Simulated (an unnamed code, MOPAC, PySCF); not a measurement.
Complex: H2O (SMILES O) (first 3 atoms) with H2O (SMILES O); geometry from B3LYP-D3(BJ)/def2-TZVP, rigid monomers moved along the line of their centres of mass till O1···H5 is 3.48 Å.
(charge 0, multiplicity 1):
```json
[
 {"atom": "O", "x (Å)": "-0.0923", "y (Å)": "0.2460", "z (Å)": "0.6045"},
 {"atom": "H", "x (Å)": "0.7779", "y (Å)": "0.2731", "z (Å)": "0.1918"},
 {"atom": "H", "x (Å)": "-0.5507", "y (Å)": "-0.4981", "z (Å)": "0.1986"},
 {"atom": "O", "x (Å)": "0.4337", "y (Å)": "-0.6457", "z (Å)": "4.9229"},
 {"atom": "H", "x (Å)": "0.2735", "y (Å)": "-0.3697", "z (Å)": "4.0062"},
 {"atom": "H", "x (Å)": "0.0380", "y (Å)": "0.0397", "z (Å)": "5.4691"}
]
```

Interaction energies are E(AB) − E(A) − E(B) at the monomers' geometry in the complex; basis-set methods are counterpoise corrected. Rows marked so take none.

Frozen-core correlation. CBS: X⁻³ extrapolation of the correlation energy, Hartree–Fock from the larger set. Rows in 3-21G, 6-311+G**, 6-31G* carry no dispersion term and start afresh at each structure (6-31G* with six Cartesian d functions). The state that PM3, PM6, PM7 reach isn't checked; PM7 holds dispersion and hydrogen-bond terms.

Run with the unnamed code (Gaussian basis) for Hartree–Fock, density functionals and correlated methods; MOPAC for PM3, PM6, PM7 (differences of heats of formation); PySCF for 3-21G rows, 6-311+G** rows, 6-31G* rows, the dispersion terms. Each number belongs to the level named beside it.

Other levels give for the interaction energy: PBE/def2-TZVPPD -5.5; B3LYP/def2-TZVPPD -5.0; B3LYP-D3(BJ)/def2-TZVPPD -5.6; wB97M-V/def2-TZVPPD -5.7; MP2/CBS(aug-cc-pVTZ, aug-cc-pVQZ) + ΔCCSD(T)/aug-cc-pVTZ -5.7 kJ/mol.

Common cheap choices:

| level | interaction energy (kJ/mol) | less -5.7 (MP2/CBS(aug-cc-pVTZ, aug-cc-pVQZ) + ΔCCSD(T)/aug-cc-pVTZ) |
|---|---|---|
| PM3 | -3.0 | 2.7 |
| PM6 | -4.6 | 1.1 |
| PM7 | -8.6 | -2.9 |
| HF/3-21G (no counterpoise) | -7.6 | -1.9 |
| HF/6-31G* | -6.5 | -0.8 |
| B3LYP/6-31G* | -5.9 | -0.2 |
| B3LYP/6-311+G** (no counterpoise) | -6.4 | -0.7 |
| M06-2X/6-31G* (no counterpoise) | -7.7 | -2.0 |

The unnamed code is an electronic-structure program.
